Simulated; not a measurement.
Input (BHLYP/def2-TZVPD):

Input:
```yaml
crystal:
  periodic: [false, false, false]
  atoms:
    - {symbol: Na, position_ang: [-0.00000000, -0.00000000, -1.70764300]}
    - {symbol: Cl, position_ang: [0.00000000, 0.00000000, 1.10494547]}
basis:
  gaussian:
    orbitals: def2-TZVPD
hamiltonian:
  xc: {name: BHLYP}
total_charge: 1
magnetization: {spin_polarized: true, initial_magnetization: 1}
output: {forces: true}
```

End of the output:

```
WARN dft: RAYON_NUM_THREADS=1 ignored (pool sized by the plan → 1); use --threads N
Functional definition: BHLYP
integrals: 0.02 GiB planned
670 factors; their error is unknown
mean field: 0.26 GiB planned
mean field evaluation 1: about -16930.2812 eV, gradient 2.0e1 eV
mean field evaluation 2: about -16931.5710 eV, gradient 1.2e1 eV
mean field evaluation 4: about -16931.9920 eV, gradient 1.8e-1 eV
mean field evaluation 8: about -16932.1148 eV, gradient 5.0e-3 eV
mean field evaluation 16: about -16932.1148 eV, gradient 7.5e-6 eV
mean field -16932.11484654 eV, -622.2437436106 hartree, gradient 7.5e-6 eV, S^2 0.754781; 1 other end points of the search recorded, 0 dependent functions left out
the calculation of the forces begins
reference -16932.11497633 eV, -622.2437483803 hartree; 14, 13 occupied and 67, 68 virtual orbitals, 670 factors
Total energy: -16932.11497633 eV, -622.2437483803 hartree
Atom 0 at    -0.000000    -0.000000    -1.707643 Å, force     0.000000    -0.000000     0.044416 eV/Å
Atom 1 at     0.000000     0.000000     1.104945 Å, force    -0.000000     0.000000    -0.044416 eV/Å
Dipole moment:     0.000000    -0.000000    -1.432921 e Å
```
